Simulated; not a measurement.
Input file:

```yaml
crystal:
  periodic: [false, false, false]
  atoms:
    - {symbol: Ga, position_ang: [0.000000, -0.028268, 0.000000]}
    - {symbol: H, position_ang: [0.000000, 0.977704, -1.235644]}
    - {symbol: H, position_ang: [0.000000, 0.977704, 1.235644]}
basis:
  gaussian: {orbitals: x2c-TZVPPall}
magnetization: {spin_polarized: false, initial_magnetization: 1}
correlation: {method: caspt2, electrons: outside_noble_gas}
accuracy: high
scf: {lower_state_search: off}
```

```sh
$ dft run in.yaml --threads 1 --pin off --events-out ev --progress --plain --max-ram 2393MiB
```

Q: One thing in this input was set wrong on purpose, beside settings that are merely unusual. What is the gravest fault, and what does the program do?

A: A method name that the input doesn't accept. How the run ends: refused.
```
Error: YAML parse error: error: line 10 column 23: unknown variant `caspt2`, expected one of mp2, rpa, ccsd, ccsd_t, bccd, bccd_t, ccsdt, ccsdt_q, ccsdt_q_b, ccsdtq, fci, sc_nevpt2, fic_nevpt4_sd, fic_mrcisd_q, fic_mrcisd_q_relaxed
  --> <input>:10:23
   |
 8 |   gaussian: {orbitals: x2c-TZVPPall}
 9 | magnetization: {spin_polarized: false, initial_magnetization: 1}
10 | correlation: {method: caspt2, electrons: outside_noble_gas}
   |                       ^ unknown variant `caspt2`, expected one of mp2, rpa, ccsd, ccsd_t, bccd, bccd_t, ccsdt, ccsdt_q, ccsdt_q_b, ccsdtq, fci, sc_nevpt2, fic_nevpt4_sd, fic_mrcisd_q, fic_mrcisd_q_relaxed
11 | accuracy: high
12 | scf: {lower_state_search: off}
   |
```

Cost: the CCSD(T)/x2c-TZVPPall run behind this (3 atoms in its input) lasted 0.03 s of wall time on one thread of Arm Neoverse V2. The host was shared, so the time is rough. The program was a development build.
